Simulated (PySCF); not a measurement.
**C4H8 (trans-2-butene) at 6 levels**

Wanted: a comparison of 6 runs (HF/3-21G, HF/def2-SVP, B3LYP/6-31G*, BP86/cc-pVDZ, PBE0/def2-SVP, CCSD(T)/6-31+G*) of C4H8 (trans-2-butene). 

The calculation is run with PySCF 2.14.0.

### 1 The structure to begin with

C4H8 has 12 atoms, charge 0, and is taken as a singlet. SMILES: `C/C=C/C`. The coordinates come from a PBE0-D4/def2-TZVP relaxation.

Bond lengths: C1–C2 1.490 Å, C2–C3 1.327 Å, C3–C4 1.490 Å, C1–H5 1.095 Å, C1–H6 1.095 Å, C1–H7 1.092 Å, C2–H8 1.090 Å, C3–H9 1.090 Å, C4–H10 1.095 Å, C4–H11 1.095 Å, C4–H12 1.092 Å. Some angles: C1–C2–C3 125.1°, C2–C3–C4 125.1°, C1–C2–H8 116.4°, C3–C2–H8 118.4°, C2–C1–H5 111.2°, C2–C1–H6 111.2°, C2–C1–H7 111.4°, C2–C3–H9 118.4°, C4–C3–H9 116.4°, C3–C4–H10 111.2°.

### 2 Energy and forces at HF/3-21G (run 1)

job.py

```python
# trans-2-butene
import pyscf.grad
from pyscf import gto, scf

mol = gto.M(
    atom=[
    ('C', (-1.357520, 1.360870, 0.322360)),
    ('C', (-0.620850, 0.069370, 0.223920)),
    ('C', (0.620880, -0.069360, -0.223820)),
    ('C', (1.357530, -1.360880, -0.322360)),
    ('H', (-2.274070, 1.341310, -0.276210)),
    ('H', (-1.662430, 1.566040, 1.353690)),
    ('H', (-0.744560, 2.196050, -0.022790)),
    ('H', (-1.157810, -0.821560, 0.548900)),
    ('H', (1.157790, 0.821580, -0.548900)),
    ('H', (1.661520, -1.566400, -1.353890)),
    ('H', (2.274590, -1.341100, 0.275400)),
    ('H', (0.744910, -2.195930, 0.023680)),
],
    charge=0,
    basis='3-21g',
    verbose=3,
    max_memory=1860,
)

hf = scf.RHF(mol)
hf.conv_tol = 1e-10
hf.kernel()
if not hf.converged:
    hf = hf.newton().run(hf.mo_coeff, hf.mo_occ)

e_final = hf.e_tot
print(f'total energy: {e_final:.8f} hartree')
grad = hf.Gradients().kernel()
dip = hf.dip_moment()
pop, q = hf.mulliken_pop()
```

Launch:

```sh
OMP_NUM_THREADS=1 python job.py
```

What it wrote:

```text
converged SCF energy = -155.245319876165
total energy: -155.24531988 hartree
[... 8 lines left out ...]
Dipole moment(X, Y, Z, Debye): -0.00008, -0.00005, -0.00018
[... 65 lines left out ...]
charge of   11H =      0.20740
```

Run time: 3.6 s. Hardware: 1 thread of Intel Xeon at 2.50GHz (Skylake/Cascade Lake), shared host; peak memory 0.12 GiB.

### 3 Energy and forces at HF/def2-SVP (run 2)

job.py

```python
# trans-2-butene
from pyscf import gto

mol = gto.M(
    atom='''
C     -1.357520     1.360870     0.322360
C     -0.620850     0.069370     0.223920
C      0.620880    -0.069360    -0.223820
C      1.357530    -1.360880    -0.322360
H     -2.274070     1.341310    -0.276210
H     -1.662430     1.566040     1.353690
H     -0.744560     2.196050    -0.022790
H     -1.157810    -0.821560     0.548900
H      1.157790     0.821580    -0.548900
H      1.661520    -1.566400    -1.353890
H      2.274590    -1.341100     0.275400
H      0.744910    -2.195930     0.023680
''',
    verbose=3,
    max_memory=1860,
    basis='def2-svp',
    spin=0,
)

myscf = mol.RHF()
myscf.conv_tol = 1e-10
myscf.kernel()
if not myscf.converged:
    myscf = myscf.newton().run(myscf.mo_coeff, myscf.mo_occ)

energy = myscf.e_tot
print(f'total energy: {energy:.8f} hartree')
grad = myscf.nuc_grad_method().kernel()
myscf.analyze()
```

Launch:

```sh
OMP_NUM_THREADS=1 python job.py
```

What it wrote:

```text
converged SCF energy = -156.000999822331
total energy: -156.00099982 hartree
[... 20 lines left out ...]
MO #12  energy= -0.553686238813728 occ= 2
[... 11 lines left out ...]
MO #24  energy= 0.290667936190835  occ= 0
[... 11 lines left out ...]
MO #36  energy= 0.805822719677172  occ= 0
[... 11 lines left out ...]
MO #48  energy= 0.972963678079462  occ= 0
[... 11 lines left out ...]
MO #60  energy= 1.81833764406196   occ= 0
[... 11 lines left out ...]
MO #72  energy= 2.2043796211782    occ= 0
[... 11 lines left out ...]
MO #84  energy= 2.82951271460047   occ= 0
[... 11 lines left out ...]
MO #96  energy= 3.64405248663717   occ= 0
[... 13 lines left out ...]
Dipole moment(X, Y, Z, Debye): -0.00008, -0.00005, -0.00018
```

Run time: 17 s. Hardware: 1 thread of Intel Xeon at 2.50GHz (Skylake/Cascade Lake), shared host; peak memory 0.2 GiB.

Runs 3 to 5 aren't shown in full; the table further down has their settings and results.

### 4 The energy at CCSD(T)/6-31+G(d) (spherical functions) (run 6)

calc.py

```python
from pyscf import gto, scf, cc

molecule = gto.M(
    atom='''
C     -2.565341     2.571672     0.609172
C     -1.173236     0.131090     0.423147
C      1.173293    -0.131071    -0.422959
C      2.565360    -2.571690    -0.609172
H     -4.297369     2.534709    -0.521961
H     -3.141537     2.959387     2.558103
H     -1.407014     4.149933    -0.043067
H     -2.187944    -1.552523     1.037271
H      2.187906     1.552561    -1.037271
H      3.139818    -2.960067    -2.558481
H      4.298352    -2.534312     0.520431
H      1.407676    -4.149706     0.044749
''',
    spin=0,
    charge=0,
    unit='bohr',
    max_memory=1860,
    verbose=4,
    basis='6-31+g*',
)

myscf = scf.RHF(molecule)
myscf.conv_tol = 1e-10
myscf.kernel()
if not myscf.converged:
    myscf = myscf.newton().run(myscf.mo_coeff, myscf.mo_occ)

mycc = cc.CCSD(myscf, frozen=4)
mycc.kernel()
e_t = mycc.ccsd_t()
e_final = mycc.e_tot + e_t
print('E = %.10f Eh' % e_final)
myscf.analyze()
```

Launch:

```sh
OMP_NUM_THREADS=1 python calc.py
```

What it wrote:

```text
PySCF version 2.14.0

[... 64 lines left out ...]
converged SCF energy = -156.112731372136
[... 40 lines left out ...]
MO #4   energy= -11.2162260542515  occ= 2
[... 11 lines left out ...]
MO #16  energy= -0.342157332775048 occ= 2
[... 11 lines left out ...]
MO #28  energy= 0.194470800632902  occ= 0
[... 11 lines left out ...]
MO #40  energy= 0.464863461733981  occ= 0
[... 11 lines left out ...]
MO #52  energy= 0.998325259034598  occ= 0
[... 11 lines left out ...]
MO #64  energy= 1.39849066007087   occ= 0
[... 11 lines left out ...]
MO #76  energy= 2.2848960304692    occ= 0
[... 11 lines left out ...]
MO #88  energy= 3.3356058452907    occ= 0
[... 103 lines left out ...]
Dipole moment(X, Y, Z, Debye): -0.00008, -0.00005, -0.00019
```

It took 43 s on 1 thread of Intel Xeon at 2.50GHz (Skylake/Cascade Lake), shared host; peak memory 0.47 GiB.

### 5 All runs side by side

```
run                                  level  integration grid      task  energy (Eh)  dipole moment (D) of the reference  HOMO energy (eV)  LUMO energy (eV)  wall time
  1                               HF/3-21G                 –  gradient  -155.245320                                0.00             -9.27              5.38      3.6 s
  2                            HF/def2-SVP                 –  gradient  -156.001000                                0.00             -9.35              5.05       17 s
  3     B3LYP/6-31G* (spherical functions)                 5  gradient  -157.223498                                0.00             -6.39              1.05       46 s
  4                           BP86/cc-pVDZ                 5  gradient  -157.217532                                0.00             -5.72             -0.12       70 s
  5                          PBE0/def2-SVP                 5  gradient  -156.911498                                0.00             -6.85              0.95       74 s
  6  CCSD(T)/6-31+G* (spherical functions)                 –    energy  -156.696379                                0.00             -9.31              2.34       43 s
```

### 6 Results

| quantity | value |
| --- | --- |
| run 6: total energy | -156.69638 Eh |
| run 6: dipole moment (Hartree–Fock density) | 0.00 D |
| run 6: HOMO energy (Hartree–Fock orbitals) | -9.31 eV |
| run 6: LUMO energy (Hartree–Fock orbitals) | 2.34 eV |
| run 6: HOMO–LUMO gap (Hartree–Fock orbitals) | 11.65 eV |
| run 6: correlation energy (4 core orbitals frozen) | -583.6 mEh |
| run 6: (T) correction | -18.11 mEh |
| run 6: T1 diagnostic | 0.010 |

**Reading.** Over runs 1, 2, 3, 4, 5 the HOMO–LUMO gap runs from 5.59 eV (BP86/cc-pVDZ) to 14.65 eV (HF/3-21G). The two ends differ in method and basis. Totals of different functionals can't be ranked against each other. All runs together took 4.2 min, the longest 74 s.
